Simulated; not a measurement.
Reaction: C2H2F2 (1,1-difluoroethene, SMILES C=C(F)F) → C2H2F (SMILES C=[C]F, doublet) + F (doublet) (the C-F bond breaks)
Each species at its own B3LYP-D3(BJ)/def2-TZVP minimum.

Quantity: bond dissociation energy (electronic), in kcal/mol. UHF or UKS for unpaired electrons; spin-orbit terms are left out. CBS(X,Y): correlation extrapolated as X^-3, Hartree-Fock from the larger set (Q,5: extrapolated as (X+1)exp(-9√X)). A bracket is a step between two methods taken in the basis named. The functionals are non-relativistic, so their misses hold any scalar relativity. Double hybrids freeze cores in their MP2 part. '+ core + X2C': CCSD(T) terms for core correlation (cc-pwCVTZ) and scalar relativity (cc-pVTZ-DK). The UHF reference of C2H2F (C=[C]F, doublet) is spin-contaminated (<S^2> up to 0.18 over the pure value in the sets run).

CCSD(T)/CBS(cc-pVQZ,cc-pV5Z) + [CCSDT(Q) - CCSD(T)]/cc-pVDZ + core + X2C gives 132.2 kcal/mol.

**Question.** How far off this value is PBE/def2-TZVPD, in which direction, and which of these levels come nearer: r2SCAN/def2-TZVPD, B3LYP/def2-TZVPD, PBE0/def2-TZVPD, wB97M-V/def2-TZVPD, B2PLYP/def2-TZVPD, CCSD(T)/CBS(cc-pVQZ,cc-pV5Z) + core + X2C?

**Answer.** PBE gives 134.4 kcal/mol, 2.2 kcal/mol above it. Differences of the others: r2SCAN/def2-TZVPD -3.7; B3LYP/def2-TZVPD -4.6; PBE0/def2-TZVPD -3.0; wB97M-V/def2-TZVPD 0.8; B2PLYP/def2-TZVPD -2.9; CCSD(T)/CBS(cc-pVQZ,cc-pV5Z) + core + X2C 0.3 kcal/mol. Nearer than PBE: wB97M-V/def2-TZVPD, CCSD(T)/CBS(cc-pVQZ,cc-pV5Z) + core + X2C.
